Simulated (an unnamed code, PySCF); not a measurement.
Zero-point energy: HF/3-21G against CCSD(T) for 8 period-2 species (kcal/mol; each level at its own relaxed geometries; PySCF for HF/3-21G; the unnamed code for the rest; where no basis is named, def2-TZVP; correlated levels with the program's default frozen cores; DFT functionals carry a dispersion term only where D3 is named; B3LYP without a tag has the VWN-RPA local term).

```json
[
 {"species": "[CHF2]+, singlet", "quantity": "harmonic zero-point energy", "HF/3-21G": "14.10", "B3LYP/6-31G*": "13.32", "CCSD(T)": "13.33", "HF/3-21G − CCSD(T)": "+0.77"},
 {"species": "hydrogen cyanide, singlet", "quantity": "harmonic zero-point energy", "HF/3-21G": "11.53", "B3LYP/6-31G*": "10.33", "CCSD(T)": "10.01", "HF/3-21G − CCSD(T)": "+1.51"},
 {"species": "methane, singlet", "quantity": "harmonic zero-point energy", "HF/3-21G": "30.11", "B3LYP/6-31G*": "28.38", "CCSD(T)": "28.14", "HF/3-21G − CCSD(T)": "+1.97"},
 {"species": "[C(O)H]+, singlet", "quantity": "harmonic zero-point energy", "HF/3-21G": "11.40", "B3LYP/6-31G*": "10.38", "CCSD(T)": "10.16", "HF/3-21G − CCSD(T)": "+1.25"},
 {"species": "water, singlet", "quantity": "harmonic zero-point energy", "HF/3-21G": "13.66", "B3LYP/6-31G*": "13.28", "CCSD(T)": "13.36", "HF/3-21G − CCSD(T)": "+0.31"},
 {"species": "ammonium, singlet", "quantity": "harmonic zero-point energy", "HF/3-21G": "32.99", "B3LYP/6-31G*": "31.29", "CCSD(T)": "31.10", "HF/3-21G − CCSD(T)": "+1.89"},
 {"species": "iminoborane, singlet", "quantity": "harmonic zero-point energy", "HF/3-21G": "17.36", "B3LYP/6-31G*": "15.91", "CCSD(T)": "15.53", "HF/3-21G − CCSD(T)": "+1.83"},
 {"species": "[BFH]+, singlet", "quantity": "harmonic zero-point energy", "HF/3-21G": "8.93", "B3LYP/6-31G*": "8.56", "CCSD(T)": "8.54", "HF/3-21G − CCSD(T)": "+0.39"}
]
```

Over these rows HF/3-21G lies above CCSD(T) in 8 and below it in 0. Mean signed difference +1.24 kcal/mol (median +1.38), mean absolute 1.24 kcal/mol. Range: +0.31 (water, singlet) to +1.97 (methane, singlet); the mean absolute value is 7.6 % of the mean CCSD(T) value. Mean absolute difference of the other levels: B3LYP/6-31G* 0.18. Closest to frozen-core CCSD(T)/def2-TZVP on these rows: B3LYP/6-31G* (levels within 20 % of the best count alike).

CCSD(T) is a level with limits of its own, so these are differences from it and not errors. How the rows were picked: each rests on the lowest structure that CCSD(T) found for a species, here main-group singlets alone, and only if it has the bonds drawn (isomer and cluster sets apart). 12 such values of this class stand on points that pass the checks (modes over 15 cm⁻¹, clear bonding, no singlet with degenerate open orbitals and, where defined, T1 under 0.022 for singlets or 0.03 for open shells and <S²> within 0.1 of the pure value); d metals and atoms beyond krypton are not taken. For 8 of them HF/3-21G reaches like points (same bonds, angles within 12°, torsions within 30°, angle sums at three-coordinate atoms within 8°) that pass too; the other 4 are left out, so the spread may be understated. All of them are shown. Differences are taken before rounding.
